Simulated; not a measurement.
in.yaml

```yaml
crystal:
  periodic: [false, false, false]
  atoms:
    - {symbol: Si, position_ang: [0.000000, 0.000000, -2.599099]}
    - {symbol: B, position_ang: [0.000000, 0.000000, -0.703951]}
    - {symbol: H, position_ang: [0.000000, 0.000000, 3.303049]}
basis:
  gaussian: {orbitals: def2-SVP}
correlation: {method: sc_nevpt2, electrons: outside_noble_gas, active_space: {window: {electrons: 2, orbitals: 3}, states: [{multiplicity: 1, weights: [1, 1, 1]}], root: 0}}
scf: {lower_state_search: off}
```

```sh
$ dft run in.yaml --threads 1 --pin off --events-out ev --progress --plain --max-ram 2393MiB
```

Log:

```
these checks for a lower state are left out or cut short: stability, starts, cluster_reference, orbital_swaps, neighbouring_geometries, increment
563 factors; integrals over basis functions are off by at most 1.5e-7 eV
mean field evaluation 1: about -8530.2741 eV, gradient 1.5e1 eV
mean field evaluation 2: about -8530.2743 eV, gradient 1.5e1 eV
mean field evaluation 4: about -8531.3926 eV, gradient 1.1e1 eV
mean field evaluation 8: about -8534.2628 eV, gradient 1.0e0 eV
mean field evaluation 16: about -8534.2722 eV, gradient 1.4e-6 eV
mean field -8534.27223099 eV, -313.6287197515 hartree, gradient 1.4e-6 eV, S^2 0.000000; 0 other end points of the search recorded, 0 dependent functions left out
reference -8534.27223099 eV, -313.6287197515 hartree; 10, 10 occupied and 27, 27 virtual orbitals, 563 factors
state -8537.91817962 eV, -313.7627058924 hartree
state -8537.28797841 eV, -313.7395464250 hartree
state -8530.81779007 eV, -313.5017713892 hartree
state -8537.91817962 eV, -313.7627058924 hartree; corrected -8541.90190367 eV, -313.9091050506 hartree
state -8537.28797841 eV, -313.7395464250 hartree; corrected -8541.81365158 eV, -313.9058618463 hartree
state -8530.81779007 eV, -313.5017713892 hartree; corrected -8535.19050723 eV, -313.6624657809 hartree
Total energy: -8541.90190367 eV, -313.9091050506 hartree
Checks for a lower state left out: stability, starts, cluster_reference, orbital_swaps, neighbouring_geometries, increment
```

Ran on 1 thread of Arm Neoverse V2, shared host: 0.33 s wall, 0.07 GiB peak host memory.
